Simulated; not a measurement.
Input:

Input:
```yaml
crystal:
  periodic: [false, false, false]
  atoms:
    - {symbol: O, position_ang: [-0.00000000, -0.00000000, -1.68048500]}
    - {symbol: C, position_ang: [-0.00000000, -0.00000000, -0.52503293]}
    - {symbol: S, position_ang: [0.00000000, 0.00000000, 1.03712985]}
basis:
  gaussian:
    orbitals: def2-TZVPD
hamiltonian:
  xc: {name: B97M-V}
output: {forces: true}
```

**Question.** Which total energy does the run end on?

**Answer.** -511.48235 Eh (B97M-V/def2-TZVPD). The basis has 123 functions.
